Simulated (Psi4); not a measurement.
**HSE06/def2-TZVPPD run of BH3 (borane)**

Aim: the energy change on altering one bond length of BH3 (borane) at HSE06/def2-TZVPPD, from 2 runs. 

The results are computed with Psi4 1.11.

## Step 1: Starting point

The species is BH3 (4 atoms), meant as a singlet with charge 0. SMILES: `B`. The coordinates come from a PBE0-D4/def2-TZVP relaxation.

Bond lengths: B1–H2 1.193 Å, B1–H3 1.193 Å, B1–H4 1.193 Å. Angles: H2–B1–H3 120.0°, H2–B1–H4 120.0°, H3–B1–H4 120.0°.

## Step 2: Energy and gradient at HSE06/def2-TZVPPD

The input, input.in:

```
memory 1600 mb

molecule {
  0 1
  B
  H 1 r2
  H 1 r3 2 a3
  H 1 r4 2 a4 3 d4

  r2 = 1.193489
  r3 = 1.193493
  a3 = 120.00312
  r4 = 1.193451
  a4 = 119.99514
  d4 = 179.98694
  symmetry c1
  no_reorient
  no_com
}

set globals {
  puream true
  e_convergence 1e-09
  d_convergence 1e-08
  scf_type pk
  dft_radial_points 99
  dft_spherical_points 590
}

e, wfn = gradient('hse06/def2-TZVPPD', return_wfn=True)
oeprop(wfn, 'MAYER_INDICES', 'QUADRUPOLE', 'LOWDIN_CHARGES', title='HSE06')
```

The run is started by

```sh
psi4 input.in input.out -n 1
```

input.out:

```text
[...]
  Running in c1 symmetry.
[...]
  Nuclear repulsion =    7.418840106720390
[...]
  Multiplicity = 1
[...]
  Nalpha       = 4
  Nbeta        = 4
[...]
    Number of basis functions: 88
[...]
   @RKS iter   1:   -26.51517498281933   -4.79413e-01   3.11457e-03 ADIIS/DIIS
[...]
   @RKS iter   7:   -26.56964456615219   -3.30758e-12   2.46704e-09 DIIS
[...]
    Orbital Energies [Eh]
    ---------------------
    Doubly Occupied:
       1A     -6.785686     2A     -0.515213     3A     -0.349752
       4A     -0.349743
[...]
  @RKS Final Energy:   -26.56964456615219
   => Energetics <=
    Nuclear Repulsion Energy =              7.4188401067203902
    One-Electron Energy =                 -49.0881963490713531
    Two-Electron Energy =                  19.0803589650247609
    DFT Exchange-Correlation Energy =      -3.9806472888259856
    Empirical Dispersion Energy =           0.0000000000000000
    VV10 Nonlocal Energy =                  0.0000000000000000
    Total Energy =                        -26.5696445661521885
[...]
  -Total Gradient:
     Atom            X                  Y                   Z
    ------   -----------------  -----------------  -----------------
       1       -0.000017625510    -0.000009891163    -0.000009678394
       2        0.000005843538    -0.000005425867     0.000591099601
       3        0.000005837659     0.000514073039    -0.000298294639
       4        0.000005951078    -0.000498653708    -0.000282986592
[...]
 Multipole Moments:
 ------------------------------------------------------------------------------------
     Multipole            Electronic (a.u.)      Nuclear  (a.u.)        Total (a.u.)
 ------------------------------------------------------------------------------------
 L = 1.  Multiply by 2.5417464519 to convert [e a0] to [Debye]
 Dipole X            :         -0.0002541            0.0001894           -0.0000647
 Dipole Y            :          0.0000322           -0.0000376           -0.0000054
 Dipole Z            :         -0.0000522            0.0000389           -0.0000133
 Magnitude           :                                                    0.0000662
 L = 2.  Multiply by 1.3450342976 to convert [e a0^2] to [Debye ang]
 Quadrupole XX       :         -5.3482335            0.0000002           -5.3482334
 Quadrupole XY       :          0.0010485           -0.0008696            0.0001789
[...]
```

Wall time 23 s (1 thread of Intel Xeon Platinum 8488C (Sapphire Rapids), shared host); peak memory 0.96 GiB.

## Step 3: The distorted shape: the energy at HSE06/def2-TZVPPD

The input, bh3.dat:

```
memory 1.6 GB

molecule {
  0 1
  B      0.158940     0.563211    -0.029148
  H      1.127240     0.960011     0.544752
  H     -0.276200    -1.171800     0.043000
  H     -0.519360     1.323211    -0.650948
  symmetry c1
  no_reorient
  no_com
}

set basis def2-TZVPPD
set puream true
set e_convergence 1e-09
set d_convergence 1e-08
set scf_type pk
set dft_radial_points 99
set dft_spherical_points 590

energy_value, wavefunction = energy('hse06', return_wfn=True)
oeprop(wavefunction, 'MULLIKEN_CHARGES', 'DIPOLE', 'WIBERG_LOWDIN_INDICES')
```

The run is started by

```sh
psi4 -i bh3.dat -o bh3.out -n 1
```

bh3.out:

```text
[...]
  Running in c1 symmetry.
[...]
  Nuclear repulsion =    6.574802654376959
[...]
  Multiplicity = 1
[...]
  Nalpha       = 4
  Nbeta        = 4
[...]
    Number of basis functions: 88
[...]
   @RKS iter   1:   -26.45098449741430   -4.92932e-01   2.82301e-03 DIIS/ADIIS
[...]
   @RKS iter   8:   -26.50156073947915   -3.09228e-11   3.92382e-09 DIIS
[...]
    Orbital Energies [Eh]
    ---------------------
    Doubly Occupied:
       1A     -6.842259     2A     -0.511751     3A     -0.368806
       4A     -0.291767
[...]
  @RKS Final Energy:   -26.50156073947915
   => Energetics <=
    Nuclear Repulsion Energy =              6.5748026543769589
    One-Electron Energy =                 -47.2999200227262406
    Two-Electron Energy =                  18.1120954425446570
    DFT Exchange-Correlation Energy =      -3.8885388136745305
    Empirical Dispersion Energy =           0.0000000000000000
    VV10 Nonlocal Energy =                  0.0000000000000000
    Total Energy =                        -26.5015607394791530
[...]
 Multipole Moments:
 ------------------------------------------------------------------------------------
     Multipole            Electronic (a.u.)      Nuclear  (a.u.)        Total (a.u.)
 ------------------------------------------------------------------------------------
 L = 1.  Multiply by 2.5417464519 to convert [e a0] to [Debye]
 Dipole X            :         -2.0371224            2.1285497            0.0914273
 Dipole Y            :         -7.0573603            7.4218559            0.3644956
 Dipole Z            :          0.3796355           -0.3948318           -0.0151963
 Magnitude           :                                                    0.3760943
[...]
  Mulliken Charges: (a.u.)
   Center  Symbol    Alpha    Beta     Spin     Total
       1     B     2.51927  2.51927  0.00000 -0.03853
       2     H     0.47678  0.47678  0.00000  0.04644
       3     H     0.52719  0.52719  0.00000 -0.05437
       4     H     0.47677  0.47677  0.00000  0.04646
   Total alpha =  4.00000, Total beta =  4.00000, Total charge =  0.00000
  Wiberg Bond Indices using Orthogonal Lowdin Orbitals:
[...]
```

Wall time 19 s (1 thread of Intel Xeon Platinum 8488C (Sapphire Rapids), shared host); peak memory 0.94 GiB.

## Step 4: Results

At HSE06/def2-TZVPPD:

| quantity | value |
| --- | --- |
| first shape: total energy | -26.56964 Eh |
| first shape: dipole moment | 0.00 D |
| first shape: HOMO energy | -9.52 eV |
| first shape: LUMO energy | -2.34 eV |
| first shape: HOMO–LUMO gap | 7.18 eV |
| first shape: largest force on an atom | 0.031 eV/Å |
| distorted shape: total energy | -26.50156 Eh |
| distorted shape: dipole moment | 0.96 D |
| distorted shape: HOMO energy | -7.94 eV |
| distorted shape: LUMO energy | -2.67 eV |
| distorted shape: HOMO–LUMO gap | 5.27 eV |
| energy change with the B1–H3 bond stretched from 1.193 to 1.790 Å | 1.853 eV |

What this shows: With the B1–H3 bond stretched from 1.193 to 1.790 Å the energy rises by 1.85 eV (43 kcal/mol). The first shape isn't relaxed at this level, so the change isn't measured from a minimum.
